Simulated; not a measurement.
Equilibrium lattice constant a (Å) of 24 elemental metals, computed with PBE (plane waves, PAW) and with PBE0 (plane waves, PAW). The set holds measured phases with no doubt noted on the run or the magnetic state but for the caveats below. 20 more of the class have both values but aren't in it, for one of these reasons: built or high-temperature cells, doubts on the run or the magnetic state, unlike cells, values of zero, layered or molecular crystals, cells that aren't cubic. Solids without a value at one level (not run, failed, or a magnetic order lost), or held back for tests, aren't counted.

All rows, in order of the shift (worked out from unrounded values):

```json
[
 {"solid": "fcc Rh", "PBE": "3.830", "PBE0": "3.781", "shift (%)": "-1.28"},
 {"solid": "bcc V", "PBE": "2.997", "PBE0": "2.962", "shift (%)": "-1.17"},
 {"solid": "fcc Ir", "PBE": "3.871", "PBE0": "3.826", "shift (%)": "-1.16"},
 {"solid": "fcc Pt", "PBE": "3.970", "PBE0": "3.927", "shift (%)": "-1.10"},
 {"solid": "fcc Pb", "PBE": "5.040", "PBE0": "4.999", "shift (%)": "-0.81"},
 {"solid": "fcc Pd", "PBE": "3.943", "PBE0": "3.911", "shift (%)": "-0.80"},
 {"solid": "bcc Mo", "PBE": "3.161", "PBE0": "3.138", "shift (%)": "-0.73"},
 {"solid": "fcc Au", "PBE": "4.158", "PBE0": "4.129", "shift (%)": "-0.70"},
 {"solid": "fcc Al", "PBE": "4.040", "PBE0": "4.013", "shift (%)": "-0.67"},
 {"solid": "bcc W", "PBE": "3.184", "PBE0": "3.165", "shift (%)": "-0.59"},
 {"solid": "bcc Nb", "PBE": "3.310", "PBE0": "3.301", "shift (%)": "-0.28"},
 {"solid": "bcc Ta", "PBE": "3.319", "PBE0": "3.310", "shift (%)": "-0.26"},
 {"solid": "fcc Ag", "PBE": "4.147", "PBE0": "4.137", "shift (%)": "-0.26"},
 {"solid": "fcc Ni", "PBE": "3.519", "PBE0": "3.511", "shift (%)": "-0.22"},
 {"solid": "fcc Cu", "PBE": "3.629", "PBE0": "3.631", "shift (%)": "+0.04"},
 {"solid": "bcc Na", "PBE": "4.197", "PBE0": "4.226", "shift (%)": "+0.70"},
 {"solid": "bcc Li", "PBE": "3.435", "PBE0": "3.464", "shift (%)": "+0.86"},
 {"solid": "fcc Ca", "PBE": "5.526", "PBE0": "5.581", "shift (%)": "+0.99"},
 {"solid": "bcc K", "PBE": "5.284", "PBE0": "5.336", "shift (%)": "+1.00"},
 {"solid": "bcc Rb", "PBE": "5.670", "PBE0": "5.734", "shift (%)": "+1.14"},
 {"solid": "fcc Sr", "PBE": "6.030", "PBE0": "6.120", "shift (%)": "+1.50"},
 {"solid": "bcc Cs", "PBE": "6.162", "PBE0": "6.270", "shift (%)": "+1.76"},
 {"solid": "bcc Ba", "PBE": "5.021", "PBE0": "5.137", "shift (%)": "+2.30"},
 {"solid": "bcc Fe", "PBE": "2.831", "PBE0": "2.910", "shift (%)": "+2.80"}
]
```

The shift from PBE to PBE0 has a median of -0.26 %, and eight in ten lie between -1.14 % and +1.68 %; PBE0 is the larger in 10 of 24.

The program's runs of these crystals have no spin polarisation, but for bcc Fe, fcc Ni. A magnetic state wasn't tried for fcc Pd, bcc V, fcc Pt, fcc Rh with meta-GGA or hybrid levels, which favour moments.

Density-functional runs with spin start from parallel moments for bcc Fe, parallel moments for fcc Ni.

Spin–orbit coupling is left out, also for the solids with elements from indium on (bcc Ta, fcc Pt, bcc Ba, bcc W, fcc Ir, bcc Cs, fcc Pb, fcc Au); its size isn't shown.

The program's density-functional and Hartree–Fock values are scalar-relativistic unless marked +SOC, with PAW data made under PBE.
